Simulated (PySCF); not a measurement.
Geometries of 2 isomers of C5H8, from PBE0-D3(BJ)/def2-SVP geometry optimisation, gas phase in PySCF 2.14.0. One conformer each, no zero-point energy, no frequencies.

Question: Which is lower in electronic energy at this level?
A.
```xyz
13
angstrom
C      3.015    0.006   -0.374
C      1.830   -0.236   -0.429
C      0.398   -0.504   -0.476
C     -0.429    0.426    0.415
C     -1.917    0.125    0.346
H      4.067    0.218   -0.328
H      0.052   -0.421   -1.521
H      0.220   -1.554   -0.183
H     -0.070    0.337    1.453
H     -0.237    1.469    0.116
H     -2.133   -0.906    0.668
H     -2.493    0.803    0.993
H     -2.302    0.237   -0.680
```
B.
```xyz
13
angstrom
C     -0.919    0.982   -0.179
C      0.380    1.295   -0.133
C      1.246    0.072   -0.015
C      0.238   -1.035    0.346
C     -1.138   -0.504   -0.098
H     -1.732    1.701   -0.305
H      0.782    2.308   -0.218
H      2.045    0.179    0.737
H      1.757   -0.128   -0.976
H      0.234   -1.177    1.438
H      0.489   -2.007   -0.103
H     -1.437   -0.900   -1.087
H     -1.946   -0.785    0.598
```

Answer: B. That is cyclopentene (`C1=CCCC1`), 35.0 kcal/mol below the other.

```
  SMILES               atoms numbered as above      E (Eh)  relative (kcal/mol)  relative (kJ/mol)  dipole (D)
C1=CCCC1  [CH:1]1=[CH:2][CH2:3][CH2:4][CH2:5]1  -194.95705                  0.0                0.0        0.19
  C#CCCC     [CH:1]#[C:2][CH2:3][CH2:4][CH3:5]  -194.90123                 35.0              146.6        0.83
```

As drawn, the lower has a C=C bond outside aromatic rings, which the higher lacks; the higher has a C≡C bond, which the lower lacks.

Cost: of two timed runs behind this (PBE0-D3(BJ)/def2-SVP geometry optimisation; inputs of 13 atoms), the shorter needed 19 s of wall time and the longer 22 s, on one thread (processor not recorded).
